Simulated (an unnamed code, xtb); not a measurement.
Ligand exchange: C3H7F + NaSH → C3H8S + NaF

Species: C3H7F (2-fluoropropane) `CC(C)F`, singlet; NaSH `[Na][SH]`, singlet; C3H8S (2-propanethiol) `CC(C)S`, singlet; NaF, singlet. The partners trade F for SH: C–F and Na–SH bonds give way to C–SH and Na–F.

Shapes, held fixed at every level: PBE0-D4/def2-TZVP. Flexible molecules stand in one conformer, not always the lowest. Programs: unnamed code, xtb 6.7.1. The zero-point and thermal change to 298 K, harmonic and unscaled (PBE0-D4/def2-TZVP), is +1.2 kJ/mol.

Question: Estimate ΔH(298 K) of this reaction.

Answer: The highest level, CCSD(T)/def2-TZVPP, gives ΔH(298 K) = -14.6 kJ/mol; the levels span -81.8 to +26.9. They disagree on the sign: 1 of 9 are positive. GFN1-xTB strays far from the other rows. The column of differences is taken from that level and isn't an error. No measured value is set beside it here. Outer-core shells of Na are correlated, in sets that cover them unevenly.

```json
{"level": "GFN1-xTB", "kind": "semi-empirical", "ΔH(298 K) (kJ/mol)": "-81.8", "less CCSD(T)/def2-TZVPP": "-67.2"}
{"level": "HF/def2-SVP", "kind": "Hartree–Fock", "ΔH(298 K) (kJ/mol)": "+26.9", "less CCSD(T)/def2-TZVPP": "+41.5"}
{"level": "r2SCAN-D4/def2-TZVPP", "kind": "meta-GGA", "ΔH(298 K) (kJ/mol)": "-10.8", "less CCSD(T)/def2-TZVPP": "+3.8"}
{"level": "B3LYP-D4/def2-TZVPP", "kind": "global hybrid", "ΔH(298 K) (kJ/mol)": "-14.1", "less CCSD(T)/def2-TZVPP": "+0.5"}
{"level": "PBE0-D4/def2-TZVPP", "kind": "global hybrid", "ΔH(298 K) (kJ/mol)": "-11.5", "less CCSD(T)/def2-TZVPP": "+3.1"}
{"level": "B2PLYP/def2-TZVPP", "kind": "double hybrid", "ΔH(298 K) (kJ/mol)": "-13.5", "less CCSD(T)/def2-TZVPP": "+1.1"}
{"level": "CCSD/def2-SVP", "kind": "coupled cluster or CI", "ΔH(298 K) (kJ/mol)": "-11.3", "less CCSD(T)/def2-TZVPP": "+3.3"}
{"level": "CCSD/def2-TZVPP", "kind": "coupled cluster or CI", "ΔH(298 K) (kJ/mol)": "-11.3", "less CCSD(T)/def2-TZVPP": "+3.3"}
{"level": "CCSD(T)/def2-TZVPP", "kind": "coupled cluster or CI", "ΔH(298 K) (kJ/mol)": "-14.6", "less CCSD(T)/def2-TZVPP": "0.0"}
```

Timing (inputs of 2 to 12 atoms), wall time on various AMD EPYC and Intel Xeon processors (where recorded): CCSD(T)/def2-SVP single point in the unnamed code (4 runs), 0.15 to 3.5 s each on 2 to 4 threads; r2SCAN-D4/def2-TZVPP single point in the unnamed code (4 runs), 0.9 to 4.1 s each on 2 to 4 threads; PBE0-D4/def2-TZVP vibrational analysis in the unnamed code (4 runs), 3.3 s to 2 min each on 2 to 4 threads. This isn't a like-for-like benchmark. Some hosts were shared with other jobs. The unnamed code was a development build.
